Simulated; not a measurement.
Input file for the program: U-CCSD(T)/cc-pV(D+d)Z on CH3Cl (SMILES CCl), a point of a bond scan (R = 2.153 Å). Files ending in .json are basis or fitting sets from the Basis Set Exchange.

Input:
```yaml
crystal:
  periodic: [false, false, false]
  atoms:
    - {symbol: C, position_ang: [-1.13203086, -0.05804105, -0.02637259]}
    - {symbol: Cl, position_ang: [1.01784827, 0.05218673, 0.02371252]}
    - {symbol: H, position_ang: [-1.42221607, -0.70023707, -0.85239315]}
    - {symbol: H, position_ang: [-1.47516431, -0.47156717, 0.91712554]}
    - {symbol: H, position_ang: [-1.52253074, 0.94518825, -0.16770178]}
basis:
  gaussian:
    orbitals: cc-pV_D+d_Z.json
correlation: {method: ccsd_t, electrons: outside_noble_gas}
scf: {omitted_lower_state_checks: [cluster_reference]}
magnetization: {spin_polarized: true, initial_magnetization: 0}
```

Program output:

```
WARN dft: RAYON_NUM_THREADS=1 ignored (pool sized by the plan → 1); use --threads N
Functional definition: HF
these checks for a lower state are left out or cut short: cluster_reference
integrals: 0.03 GiB planned
500 factors; integrals over basis functions are off by at most 1.0e-3 eV
mean field: 0.11 GiB planned
mean field evaluation 1: about -13580.1112 eV, gradient 9.7e0 eV
mean field evaluation 2: about -13580.1491 eV, gradient 9.8e0 eV
mean field evaluation 4: about -13580.7897 eV, gradient 1.3e0 eV
mean field evaluation 8: about -13580.8008 eV, gradient 7.2e-4 eV
mean field evaluation 16: about -13580.7880 eV, gradient 3.5e-1 eV
mean field -13580.80080094 eV, -499.0852240372 hartree, gradient 4.7e-6 eV, S^2 0.000000; 2 other end points of the search recorded, 0 dependent functions left out
6 core orbitals not correlated
reference -13580.80080094 eV, -499.0852240372 hartree; 7, 7 occupied and 39, 39 virtual orbitals, 500 factors
second order -7.82340035 eV of doubles, -0.00000000 eV of singles
coupled cluster: 0.14 GiB planned
cycle   1  -8.44432224 eV  change   -6.2e-1 eV  update   7.1e-2
cycle   2  -8.69328540 eV  change   -2.5e-1 eV  update   2.5e-2
cycle   3  -8.76070334 eV  change   -6.7e-2 eV  update   1.4e-2
cycle   4  -8.75788704 eV  change    2.8e-3 eV  update   3.9e-3
cycle   5  -8.75730789 eV  change    5.8e-4 eV  update   1.1e-3
cycle   6  -8.75715524 eV  change    1.5e-4 eV  update   2.4e-4
cycle   7  -8.75712319 eV  change    3.2e-5 eV  update   6.8e-5
cycle   8  -8.75713012 eV  change   -6.9e-6 eV  update   2.3e-5
cycle   9  -8.75712762 eV  change    2.5e-6 eV  update   6.2e-6
perturbative correction -0.25282742 eV, -0.0092912363 hartree
Total energy: -13589.81075598 eV, -499.4163337778 hartree
Checks for a lower state left out: cluster_reference
```

Self-consistency was reached.

Cost: very roughly 4 core-seconds.
